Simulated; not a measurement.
Relaxing Ba2S3

Theory: DFT PBE, scalar-relativistic, plane waves, PAW. Cutoff 420 eV, Γ-centred k mesh, Gaussian smearing, no spin polarisation in the final step.

The start puts Ba2S3 on the sites of a reported Ga3Ni2 cell (P-3m1, No. 164), with Ba in place of Ni, S in place of Ga, at a guessed volume.

```
Ba S
1.0
     5.20106    0.00000    0.00000
    -2.60053    4.50425    0.00000
     0.00000    0.00000    6.27980
Ba S
2 3
Direct
  0.33333 0.66667 0.13800
  0.66667 0.33333 0.86200
  0.00000 0.00000 0.00000
  0.33333 0.66667 0.62500
  0.66667 0.33333 0.37500
```

Cell and atoms relax at zero pressure; the relaxation can't lower the symmetry of the start. After a coarse first stage the cell is made exact in the group found at 0.06 Å.

Energies over the elements count from the elements' standard structures at the same level, with no empirical corrections.

Which crystal results?

It keeps P-3m1 (No. 164). Conventional cell: a = 5.372 Å, c = 6.464 Å. Ba has 8 S at 3.12–3.43 Å; S on Wyckoff site a (1 atom of the primitive cell) is coordinated by 6 Ba at 3.43 Å and 6 S at 3.59 Å; S on Wyckoff site d (2 atoms of the primitive cell) has 5 Ba at 3.12–3.27 Å and 3 S at 3.59 Å.

```
Ba S
1.0
     5.37210    0.00000    0.00000
    -2.68605    4.65237    0.00000
     0.00000    0.00000    6.46425
Ba S
2 3
Direct
  0.33333 0.66667 0.22517
  0.66667 0.33333 0.77483
  0.00000 0.00000 0.00000
  0.33333 0.66667 0.71957
  0.66667 0.33333 0.28043
```

What are its volume, energy, density and gap?

The volume per atom is 32.31 Å³ and the density is 3.81 g/cm³. The energy over the elements is -1.27 eV/atom and the gap on the 12×12×6 mesh is 0 eV (a metal).

The final run used a 12×12×6 mesh on its 5-atom cell and 0.10 eV smearing. The k mesh leaves about 4 meV/atom of noise in metals. Symmetry constrained the relaxation, so the result can be a saddle point.

Cost: 3 runs of about 2 core-minutes in all, on Arm Neoverse V2 (shared hosts).